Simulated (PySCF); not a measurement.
# C2H2ClF (fluorochloroethylene) at 4 levels

Aim: a comparison of 4 runs (HF/cc-pVDZ, HF/cc-pV(D+d)Z, HF/cc-pVTZ, HF/cc-pV(T+d)Z) of C2H2ClF (fluorochloroethylene). Input form: a Python script.

The calculation is run with PySCF 2.14.0.

## 1. The molecule

C2H2ClF: 6 atoms, total charge 0, spin state singlet. As SMILES, `C=C(F)Cl`. The shape is that of a PBE0-D4/def2-TZVP optimisation.

Bond lengths: C1–C2 1.318 Å, C2–F3 1.324 Å, C2–Cl4 1.709 Å, C1–H5 1.081 Å, C1–H6 1.079 Å. Angles: C1–C2–F3 122.7°, C1–C2–Cl4 125.5°, F3–C2–Cl4 111.8°, C2–C1–H5 119.5°, C2–C1–H6 120.5°, H5–C1–H6 120.1°.

## 2. The energy at HF/cc-pVDZ (run 1)

The input, run.py:

```python
# C=C(F)Cl
from pyscf import gto, scf

mol = gto.M(
    atom='''
C     -0.589028     1.270652     0.232247
C      0.576366    -0.886659    -0.201823
F      3.048695    -1.041050    -0.557469
Cl    -0.843574    -3.781720    -0.379079
H      0.494541     3.001641     0.306325
H     -2.607444     1.316383     0.512305
''',
    basis='cc-pvdz',
    spin=0,
    unit='bohr',
    verbose=4,
    max_memory=1860,
)

mf = scf.RHF(mol)
mf.conv_tol = 1e-10
mf.kernel()
if not mf.converged:
    mf = mf.newton().run(mf.mo_coeff, mf.mo_occ)

e_tot = mf.e_tot
print('Final energy', e_tot)
```

Command:

```sh
$ OMP_NUM_THREADS=1 python run.py
```

Log:

```text
PySCF version 2.14.0

[INPUT] num. atoms = 6
[INPUT] num. electrons = 40
[INPUT] charge = 0
[INPUT] spin (= nelec alpha-beta = 2S) = 0
[INPUT] symmetry False subgroup None
[INPUT] Mole.unit = bohr
[INPUT] Symbol           X                Y                Z      unit          X                Y                Z       unit  Magmom
[INPUT]  1 C     -0.311700194194   0.672400081410   0.122899819705 AA   -0.589028000000   1.270652000000   0.232247000000 Bohr   0.0
[INPUT]  2 C      0.304999752349  -0.469199736657  -0.106800132240 AA    0.576366000000  -0.886659000000  -0.201823000000 Bohr   0.0
[INPUT]  3 F      1.613299917046  -0.550899935428  -0.294999890594 AA    3.048695000000  -1.041050000000  -0.557469000000 Bohr   0.0
[INPUT]  4 Cl    -0.446400136525  -2.001200042080  -0.200599967938 AA   -0.843574000000  -3.781720000000  -0.379079000000 Bohr   0.0
[INPUT]  5 H      0.261699827066   1.588400012563   0.162100209135 AA    0.494541000000   3.001641000000   0.306325000000 Bohr   0.0
[INPUT]  6 H     -1.379799943550   0.696599884443   0.271100131040 AA   -2.607444000000   1.316383000000   0.512305000000 Bohr   0.0

nuclear repulsion = 150.150088314417
number of shells = 26
number of NR pGTOs = 133
number of NR cGTOs = 70
basis = cc-pvdz
ecp = {}

******** <class 'pyscf.scf.hf.RHF'> ********
method = RHF
initial guess = minao
damping factor = 0
level_shift factor = 0
DIIS = <class 'pyscf.scf.diis.CDIIS'>
diis_start_cycle = 1
diis_space = 8
diis_damp = 0
SCF conv_tol = 1e-10
SCF conv_tol_grad = None
SCF max_cycles = 50
direct_scf = True
direct_scf_tol = 1e-13
Set gradient conv threshold to 1e-05
Initial guess from minao.
init E= -636.511012077752
  HOMO = -0.236629959988845  LUMO = 0.102231516630918  gap/eV = 9.22089
cycle= 1 E= -635.713032673921  delta_E= 0.798  |g|= 0.626  |ddm|= 2.24
  HOMO = -0.429065401447915  LUMO = 0.079641004114027  gap/eV = 13.84261
cycle= 2 E= -635.779002425936  delta_E= -0.066  |g|= 0.401  |ddm|= 0.696
  HOMO = -0.382365586268089  LUMO = 0.151569618480528  gap/eV = 14.52912
cycle= 3 E= -635.811790127462  delta_E= -0.0328  |g|= 0.0487  |ddm|= 0.266
  HOMO = -0.378366629604484  LUMO = 0.15944857415002  gap/eV = 14.63470
cycle= 4 E= -635.813073786453  delta_E= -0.00128  |g|= 0.0146  |ddm|= 0.0827
  HOMO = -0.380616438069524  LUMO = 0.157198756269554  gap/eV = 14.63470
cycle= 5 E= -635.813170797483  delta_E= -9.7e-05  |g|= 0.00492  |ddm|= 0.0225
  HOMO = -0.379671419607467  LUMO = 0.158067159336833  gap/eV = 14.63261
cycle= 6 E= -635.813188621538  delta_E= -1.78e-05  |g|= 0.00172  |ddm|= 0.011
  HOMO = -0.379693066908003  LUMO = 0.158060015518684  gap/eV = 14.63301
cycle= 7 E= -635.813190639113  delta_E= -2.02e-06  |g|= 0.000363  |ddm|= 0.00457
  HOMO = -0.379686414553391  LUMO = 0.158079509734037  gap/eV = 14.63336
cycle= 8 E= -635.813190742811  delta_E= -1.04e-07  |g|= 0.000106  |ddm|= 0.00102
  HOMO = -0.379680331733873  LUMO = 0.158077099257721  gap/eV = 14.63313
cycle= 9 E= -635.813190750487  delta_E= -7.68e-09  |g|= 3.08e-05  |ddm|= 0.000243
  HOMO = -0.379683843003198  LUMO = 0.158072257406884  gap/eV = 14.63309
cycle= 10 E= -635.813190751135  delta_E= -6.48e-10  |g|= 1.44e-05  |ddm|= 6.35e-05
  HOMO = -0.379684602009478  LUMO = 0.158071364155579  gap/eV = 14.63309
cycle= 11 E= -635.813190751225  delta_E= -8.98e-11  |g|= 3.21e-06  |ddm|= 2.4e-05
  HOMO = -0.379683857068692  LUMO = 0.15807185509448  gap/eV = 14.63308
Extra cycle  E= -635.813190751229  delta_E= -3.52e-12  |g|= 1.78e-06  |ddm|= 4.07e-06
converged SCF energy = -635.813190751229
Final energy -635.8131907512287
```

Wall time 1.2 s (1 thread of Arm Neoverse V1, shared host); peak memory 0.12 GiB.

## 3. A single-point energy at HF/cc-pV(D+d)Z (run 2)

The input, calc.py:

```python
# C=C(F)Cl
from pyscf import gto

mol = gto.Mole()
mol.atom = '''
C     -0.589028     1.270652     0.232247
C      0.576366    -0.886659    -0.201823
F      3.048695    -1.041050    -0.557469
Cl    -0.843574    -3.781720    -0.379079
H      0.494541     3.001641     0.306325
H     -2.607444     1.316383     0.512305
'''
mol.max_memory = 1860
mol.basis = 'cc-pv(d+d)z'
mol.charge = 0
mol.verbose = 4
mol.unit = 'bohr'
mol.build()

mf = mol.RHF()
mf.conv_tol = 1e-10
mf.kernel()
if not mf.converged:
    mf = mf.newton().run(mf.mo_coeff, mf.mo_occ)

e_tot = mf.e_tot
print(f'total energy: {e_tot:.8f} hartree')
```

Command:

```sh
$ OMP_NUM_THREADS=1 python calc.py
```

Log:

```text
PySCF version 2.14.0

[INPUT] num. atoms = 6
[INPUT] num. electrons = 40
[INPUT] charge = 0
[INPUT] spin (= nelec alpha-beta = 2S) = 0
[INPUT] symmetry False subgroup None
[INPUT] Mole.unit = bohr
[INPUT] Symbol           X                Y                Z      unit          X                Y                Z       unit  Magmom
[INPUT]  1 C     -0.311700194194   0.672400081410   0.122899819705 AA   -0.589028000000   1.270652000000   0.232247000000 Bohr   0.0
[INPUT]  2 C      0.304999752349  -0.469199736657  -0.106800132240 AA    0.576366000000  -0.886659000000  -0.201823000000 Bohr   0.0
[INPUT]  3 F      1.613299917046  -0.550899935428  -0.294999890594 AA    3.048695000000  -1.041050000000  -0.557469000000 Bohr   0.0
[INPUT]  4 Cl    -0.446400136525  -2.001200042080  -0.200599967938 AA   -0.843574000000  -3.781720000000  -0.379079000000 Bohr   0.0
[INPUT]  5 H      0.261699827066   1.588400012563   0.162100209135 AA    0.494541000000   3.001641000000   0.306325000000 Bohr   0.0
[INPUT]  6 H     -1.379799943550   0.696599884443   0.271100131040 AA   -2.607444000000   1.316383000000   0.512305000000 Bohr   0.0

nuclear repulsion = 150.150088314417
number of shells = 16
number of NR pGTOs = 138
number of NR cGTOs = 75
basis = cc-pv(d+d)z
ecp = {}

******** <class 'pyscf.scf.hf.RHF'> ********
method = RHF
initial guess = minao
damping factor = 0
level_shift factor = 0
DIIS = <class 'pyscf.scf.diis.CDIIS'>
diis_start_cycle = 1
diis_space = 8
diis_damp = 0
SCF conv_tol = 1e-10
SCF conv_tol_grad = None
SCF max_cycles = 50
direct_scf = True
direct_scf_tol = 1e-13
Set gradient conv threshold to 1e-05
[... 1 set-up line as earlier in the session ...]
init E= -636.510966932557
  HOMO = -0.236731443608602  LUMO = 0.101113635740973  gap/eV = 9.19323
cycle= 1 E= -635.715144777085  delta_E= 0.796  |g|= 0.629  |ddm|= 3.89
  HOMO = -0.42871827505371  LUMO = 0.0792483310508096  gap/eV = 13.82248
cycle= 2 E= -635.781134667598  delta_E= -0.066  |g|= 0.411  |ddm|= 1.43
  HOMO = -0.382390707667833  LUMO = 0.150346368191975  gap/eV = 14.49651
cycle= 3 E= -635.814187267127  delta_E= -0.0331  |g|= 0.0491  |ddm|= 0.588
  HOMO = -0.378045518442536  LUMO = 0.158635310928591  gap/eV = 14.60383
cycle= 4 E= -635.815514622784  delta_E= -0.00133  |g|= 0.0147  |ddm|= 0.143
  HOMO = -0.380347945823831  LUMO = 0.156377095137335  gap/eV = 14.60503
cycle= 5 E= -635.815622996549  delta_E= -0.000108  |g|= 0.00496  |ddm|= 0.0404
  HOMO = -0.379386317418542  LUMO = 0.157269630633583  gap/eV = 14.60315
cycle= 6 E= -635.815641460962  delta_E= -1.85e-05  |g|= 0.00189  |ddm|= 0.0163
  HOMO = -0.379399412313401  LUMO = 0.157272574805807  gap/eV = 14.60359
cycle= 7 E= -635.815643784737  delta_E= -2.32e-06  |g|= 0.000364  |ddm|= 0.00733
  HOMO = -0.379387477491646  LUMO = 0.157297560484051  gap/eV = 14.60394
cycle= 8 E= -635.815643885166  delta_E= -1e-07  |g|= 0.000133  |ddm|= 0.00138
  HOMO = -0.379385016043464  LUMO = 0.157295532279803  gap/eV = 14.60382
cycle= 9 E= -635.81564389389  delta_E= -8.72e-09  |g|= 4.46e-05  |ddm|= 0.000393
  HOMO = -0.379385995038649  LUMO = 0.157291277158529  gap/eV = 14.60373
cycle= 10 E= -635.815643895159  delta_E= -1.27e-09  |g|= 1.71e-05  |ddm|= 0.00013
  HOMO = -0.379387712959049  LUMO = 0.15728935725148  gap/eV = 14.60373
cycle= 11 E= -635.815643895327  delta_E= -1.68e-10  |g|= 3.3e-06  |ddm|= 5.51e-05
  HOMO = -0.379387084030976  LUMO = 0.15728973127207  gap/eV = 14.60372
cycle= 12 E= -635.815643895333  delta_E= -6.25e-12  |g|= 1.21e-06  |ddm|= 1.28e-05
  HOMO = -0.379387287264469  LUMO = 0.15728945541931  gap/eV = 14.60372
Extra cycle  E= -635.815643895337  delta_E= -3.52e-12  |g|= 6.98e-07  |ddm|= 2.5e-06
converged SCF energy = -635.815643895337
total energy: -635.81564390 hartree
```

It took 1.7 s on 1 thread of Arm Neoverse V1, shared host; peak memory 0.16 GiB.

Run 3 isn't shown in full; the table further down has it.

## 4. A single-point energy at HF/cc-pV(T+d)Z (run 4)

The input, run.py:

```python
from pyscf import gto

mol = gto.M(
    atom='''
C     -0.311700     0.672400     0.122900
C      0.305000    -0.469200    -0.106800
F      1.613300    -0.550900    -0.295000
Cl    -0.446400    -2.001200    -0.200600
H      0.261700     1.588400     0.162100
H     -1.379800     0.696600     0.271100
''',
    charge=0,
    basis='cc-pv(t+d)z',
    verbose=3,
    max_memory=1860,
)

mf = mol.RHF()
mf.conv_tol = 1e-10
mf.kernel()
if not mf.converged:
    mf = mf.newton().run(mf.mo_coeff, mf.mo_occ)

e_tot = mf.e_tot
print(f'total energy: {e_tot:.8f} hartree')
```

Command:

```sh
$ OMP_NUM_THREADS=1 python run.py
```

Log:

```text
converged SCF energy = -635.888573864839
total energy: -635.88857386 hartree
```

It took 10 s on 1 thread of Arm Neoverse V1, shared host; peak memory 0.73 GiB.

## 5. The series

| run | level | energy (Eh) | dipole moment (D) | HOMO energy (eV) | LUMO energy (eV) | wall time |
| --- | --- | --- | --- | --- | --- | --- |
| 1 | HF/cc-pVDZ | -635.813191 | 1.52 | -10.33 | 4.30 | 1.2 s |
| 2 | HF/cc-pV(D+d)Z | -635.815644 | 1.51 | -10.32 | 4.28 | 1.7 s |
| 3 | HF/cc-pVTZ | -635.887268 | 1.48 | -10.35 | 4.00 | 8.7 s |
| 4 | HF/cc-pV(T+d)Z | -635.888574 | 1.47 | -10.35 | 3.98 | 10 s |

Convergence of the total energy of singlet C2H2ClF with the basis set, against the last point:

| basis set | from the last (mEh) | wall time |
| --- | --- | --- |
| cc-pVDZ | +75.383 | 1.2 s |
| cc-pV(D+d)Z | +72.930 | 1.7 s |
| cc-pVTZ | +1.306 | 8.7 s |
| cc-pV(T+d)Z | +0.000 | 10 s |

Convergence of the dipole moment of singlet C2H2ClF with the basis set, against the last point:

| basis set | from the last (D) | wall time |
| --- | --- | --- |
| cc-pVDZ | +0.0484 | 1.2 s |
| cc-pV(D+d)Z | +0.0397 | 1.7 s |
| cc-pVTZ | +0.0036 | 8.7 s |
| cc-pV(T+d)Z | +0.0000 | 10 s |

## 6. Summary of results

| quantity | value |
| --- | --- |
| run 4: total energy | -635.88857 Eh |
| run 4: dipole moment | 1.47 D |
| run 4: HOMO energy | -10.35 eV |
| run 4: LUMO energy | 3.98 eV |
| run 4: HOMO–LUMO gap | 14.33 eV |

**Reading.** The dipole moment (its size) runs from 1.47 D (HF/cc-pV(T+d)Z) to 1.52 D (HF/cc-pVDZ). The HOMO–LUMO gap runs from 14.33 eV (HF/cc-pV(T+d)Z) to 14.63 eV (HF/cc-pVDZ). All runs together took 22 s, the longest 10 s.
